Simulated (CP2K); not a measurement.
# U-revPBE-D3(BJ)/TZV2P-MOLOPT-PBE-GTH (core potential) run of BH2O (SMILES [BH]O)

What is the vertical doublet–quartet gap of BH2O at U-revPBE-D3(BJ)/TZV2P-MOLOPT-PBE-GTH (core potential)? 

Program for the calculation: CP2K 2026.2.

### Step 1. The structure to begin with

The species is BH2O (4 atoms), meant as a doublet with charge 0. As SMILES, `[BH]O`. The coordinates come from a PBE0-D4/def2-TZVP relaxation.

Bond lengths: B1–O2 1.333 Å, B1–H3 1.201 Å, O2–H4 0.961 Å. Angles: B1–O2–H4 114.6°, O2–B1–H3 121.0°.

### Step 2. The energy at U-revPBE-D3(BJ)/TZV2P-MOLOPT-PBE-GTH (core potential)

qs.inp

```
&global
 project qs
 run_type ENERGY
 print_level MEDIUM
&end global
&force_eval
 method Quickstep
 &dft
  basis_set_file_name BASIS_MOLOPT_UZH
  potential_file_name POTENTIAL_UZH
  multiplicity 2
  spin_polarized T
  &qs
   method GPW
   eps_default 1.0E-10
  &end qs
  &mgrid
   cutoff 400
   rel_cutoff 50
   ngrids 4
  &end mgrid
  &poisson
   periodic NONE
   poisson_solver MULTIPOLE
  &end poisson
  &scf
   scf_guess ATOMIC
   eps_scf 1.0E-06
   max_scf 30
   &ot
    minimizer DIIS
    preconditioner FULL_ALL
   &end ot
   &outer_scf
    eps_scf 1.0E-06
    max_scf 8
   &end outer_scf
  &end scf
  &xc
   &xc_functional
    &pbe
     parametrization REVPBE
    &end pbe
   &end xc_functional
   &vdw_potential
    potential_type PAIR_POTENTIAL
    &pair_potential
     type DFTD3(BJ)
     parameter_file_name dftd3.dat
     reference_functional revPBE
     r_cutoff 15
    &end pair_potential
   &end vdw_potential
  &end xc
  &print
   &moments
    periodic F
    reference COM
    max_moment 1
   &end moments
   &mo_cubes
    nlumo 5
    nhomo -1
    write_cube F
   &end mo_cubes
   &hirshfeld OFF
   &end hirshfeld
  &end print
 &end dft
 &subsys
  &cell
   abc 9.1 8.9 8
   periodic NONE
  &end cell
  &coord
   B     -0.006100    -0.485500     0.388300
   O      0.119700     0.544500    -0.448600
   H     -1.064200    -1.032400     0.540300
   H      1.006100     0.913200    -0.500300
  &end coord
  &topology
   &center_coordinates
   &end center_coordinates
  &end topology
  &kind B
   basis_set TZV2P-MOLOPT-PBE-GTH-q3
   potential GTH-PBE-q3
  &end kind
  &kind O
   basis_set TZV2P-MOLOPT-PBE-GTH-q6
   potential GTH-PBE-q6
  &end kind
  &kind H
   basis_set TZV2P-MOLOPT-PBE-GTH-q1
   potential GTH-PBE-q1
  &end kind
 &end subsys
&end force_eval
```

Run with:

```sh
$ OMP_NUM_THREADS=1 cp2k.psmp -i qs.inp -o qs.out
```

What it wrote:

```text
CP2K| version string:                                       CP2K version 2026.2
[...]
 GLOBAL| Method name                                                        CP2K
[...]
 GLOBAL| Run type                                                         ENERGY
[...]
 DFT| Spin unrestricted (spin-polarized) Kohn-Sham calculation               UKS
 DFT| Multiplicity                                                             2
[...]
 DFT| Charge                                                                   0
[...]
 FUNCTIONAL| PBE:
[...]
 QS| Method:                                                                 GPW
[...]
 QS| Density cutoff [a.u.]:                                                200.0
[...]
 QS| Relative density cutoff [a.u.]:                                        25.0
[...]
                             - Atoms:                                          4
[...]
                             - Spherical basis functions:                     86
[...]
 Number of electrons:                                                          6
[...]
     1 OT DIIS     0.15E+00    1.0     0.09105990       -19.0518954818 -1.91E+01
[...]
    24 OT DIIS     0.15E+00    1.1     0.00000076       -20.0218129871 -5.84E-10
  *** SCF run converged in    24 steps ***
[...]
  Overlap energy of the core charge distribution:               0.00000292656961
  Self energy of the core charge distribution:                -50.40867645555392
  Core Hamiltonian energy:                                     14.90452324349956
  Hartree energy:                                              20.76521205112172
  Exchange-correlation energy:                                 -5.27973566279814
  Dispersion energy:                                           -0.00313908996331
  Total energy:                                               -20.02181298712447
[...]
                     Mulliken Population Analysis
 #  Atom  Element  Kind  Atomic population (alpha,beta) Net charge  Spin moment
       1     B        1         1.831417     0.939003     0.229580     0.892414
       2     O        2         3.158965     3.107702    -0.266667     0.051264
       3     H        3         0.535668     0.482982    -0.018650     0.052686
       4     H        3         0.473950     0.470313     0.055737     0.003636
 # Total charge and spin        6.000000     5.000000     0.000000     1.000000
[...]
  Dipole moment [Debye]
    X=  0.1038873E+01 Y=  0.8781347E+00 Z= -0.4387147E+00  Total=      1.4292821
[...]
 WARNING : did not converge in ot_eigensolver
 number of iterations          299  exceeded maximum
 current gradient / target gradient   1.2705147435174082E-003  /    1.0000000000000001E-005
[...]
 WARNING : did not converge in ot_eigensolver
 number of iterations          299  exceeded maximum
 current gradient / target gradient   1.4037904073551679E-003  /    1.0000000000000001E-005
[...]
 HOMO - LUMO gap [eV] :    7.690033
 ENERGY| Total FORCE_EVAL ( QS ) energy [hartree]            -20.021812987124470
[...]
```

Wall time 30 s (1 thread of Arm Neoverse V2, shared host); peak memory 0.74 GiB.

### Step 3. The quartet, same level

mol.inp

```
&FORCE_EVAL
   METHOD QUICKSTEP
   &DFT
      BASIS_SET_FILE_NAME BASIS_MOLOPT_UZH
      POTENTIAL_FILE_NAME POTENTIAL_UZH
      MULTIPLICITY 4
      LSD T
      ! Quickstep
      &QS
         METHOD GPW
         EPS_DEFAULT 1.0E-10
      &END QS
      &MGRID
         CUTOFF 400
         REL_CUTOFF 50
         NGRIDS 4
      &END MGRID
      ! no periodic images
      &POISSON
         PERIODIC NONE
         POISSON_SOLVER MULTIPOLE
      &END POISSON
      &SCF
         SCF_GUESS ATOMIC
         EPS_SCF 1.0E-06
         MAX_SCF 40
         &OT
            MINIMIZER DIIS
            PRECONDITIONER FULL_ALL
         &END OT
         &OUTER_SCF
            EPS_SCF 1.0E-06
            MAX_SCF 5
         &END OUTER_SCF
      &END SCF
      ! functional
      &XC
         &XC_FUNCTIONAL
            &PBE
               PARAMETRIZATION REVPBE
            &END PBE
         &END XC_FUNCTIONAL
         &VDW_POTENTIAL
            POTENTIAL_TYPE PAIR_POTENTIAL
            &PAIR_POTENTIAL
               TYPE DFTD3(BJ)
               PARAMETER_FILE_NAME dftd3.dat
               REFERENCE_FUNCTIONAL revPBE
               R_CUTOFF 15
            &END PAIR_POTENTIAL
         &END VDW_POTENTIAL
      &END XC
      &PRINT
         &MOMENTS
            PERIODIC F
            REFERENCE COM
            MAX_MOMENT 1
         &END MOMENTS
         &MO_CUBES
            NLUMO 1
            NHOMO -1
            WRITE_CUBE F
         &END MO_CUBES
         &HIRSHFELD OFF
         &END HIRSHFELD
      &END PRINT
   &END DFT
   ! structure
   &SUBSYS
      ! vacuum box
      &CELL
         ABC 9.1 8.9 8
         PERIODIC NONE
      &END CELL
      &COORD
         SCALED T
         B    0.50252198   0.45214607   0.54603750
         O    0.51634615   0.56787640   0.44142500
         H    0.38624725   0.39069663   0.56503750
         H    0.61375275   0.60930337   0.43496250
      &END COORD
      &KIND B
         BASIS_SET TZV2P-MOLOPT-PBE-GTH-q3
         POTENTIAL GTH-PBE-q3
      &END KIND
      &KIND O
         BASIS_SET TZV2P-MOLOPT-PBE-GTH-q6
         POTENTIAL GTH-PBE-q6
      &END KIND
      &KIND H
         BASIS_SET TZV2P-MOLOPT-PBE-GTH-q1
         POTENTIAL GTH-PBE-q1
      &END KIND
   &END SUBSYS
&END FORCE_EVAL
&GLOBAL
   PROJECT_NAME mol
   RUN_TYPE ENERGY
   PRINT_LEVEL MEDIUM
&END GLOBAL
```

Run with:

```sh
$ OMP_NUM_THREADS=1 cp2k.psmp mol.inp > mol.out
```

What it wrote:

```text
CP2K| version string:                                       CP2K version 2026.2
[...]
 GLOBAL| Method name                                                        CP2K
[...]
 GLOBAL| Run type                                                         ENERGY
[...]
 DFT| Spin unrestricted (spin-polarized) Kohn-Sham calculation               UKS
 DFT| Multiplicity                                                             4
[...]
 DFT| Charge                                                                   0
[...]
 FUNCTIONAL| PBE:
[...]
 QS| Method:                                                                 GPW
[...]
 QS| Density cutoff [a.u.]:                                                200.0
[...]
 QS| Relative density cutoff [a.u.]:                                        25.0
[...]
                             - Atoms:                                          4
[...]
                             - Spherical basis functions:                     86
[...]
 Number of electrons:                                                          7
[...]
     1 OT DIIS     0.15E+00    1.1     0.09146633       -18.7957914190 -1.88E+01
[...]
    33 OT DIIS     0.15E+00    1.1     0.00000078       -19.7578278801 -6.66E-10
  *** SCF run converged in    33 steps ***
[...]
  Overlap energy of the core charge distribution:               0.00000292656993
  Self energy of the core charge distribution:                -50.40867645555392
  Core Hamiltonian energy:                                     15.11048334196743
  Hartree energy:                                              20.80904964472407
  Exchange-correlation energy:                                 -5.26554824784274
  Dispersion energy:                                           -0.00313908997274
  Total energy:                                               -19.75782788010796
[...]
                     Mulliken Population Analysis
 #  Atom  Element  Kind  Atomic population (alpha,beta) Net charge  Spin moment
       1     B        1         2.615140     0.504421    -0.119561     2.110719
       2     O        2         3.317070     2.762312    -0.079382     0.554758
       3     H        3         0.608313     0.289407     0.102279     0.318906
       4     H        3         0.459476     0.443859     0.096664     0.015617
 # Total charge and spin        7.000000     4.000000    -0.000000     3.000000
[...]
  Dipole moment [Debye]
    X=  0.6303471E+00 Y=  0.1668647E+01 Z= -0.1544477E+01  Total=      2.3594764
[...]
 WARNING : did not converge in ot_eigensolver
 number of iterations          299  exceeded maximum
 current gradient / target gradient   4.6492438207080893E-004  /    1.0000000000000001E-005
[...]
 WARNING : did not converge in ot_eigensolver
 number of iterations          299  exceeded maximum
 current gradient / target gradient   1.5948499329319009E-005  /    1.0000000000000001E-005
[...]
 HOMO - LUMO gap [eV] :    0.140066
 ENERGY| Total FORCE_EVAL ( QS ) energy [hartree]            -19.757827880107964
[...]
```

Run time: 40 s. Hardware: 1 thread of Arm Neoverse V2, shared host; peak memory 0.74 GiB.

### Step 4. Results

Level: U-revPBE-D3(BJ)/TZV2P-MOLOPT-PBE-GTH (core potential).

| quantity | value |
| --- | --- |
| doublet: total energy | -20.02181 Eh |
| doublet: dipole moment | 1.43 D |
| doublet: HOMO energy (highest over α and β) | -4.35 eV |
| doublet: LUMO energy (lowest over α and β) | -1.62 eV |
| doublet: dispersion energy | -8.24 kJ/mol |
| doublet: ⟨S²⟩ | 0.753 |
| quartet: total energy | -19.75783 Eh |
| quartet: dipole moment | 2.36 D |
| quartet: HOMO energy (highest over α and β) | -2.61 eV |
| quartet: dispersion energy | -8.24 kJ/mol |
| quartet: ⟨S²⟩ | 3.754 |
| vertical energy of the quartet above the doublet | 7.183 eV |

**Reading.** At this shape the quartet lies 7.18 eV (166 kcal/mol) above the doublet.
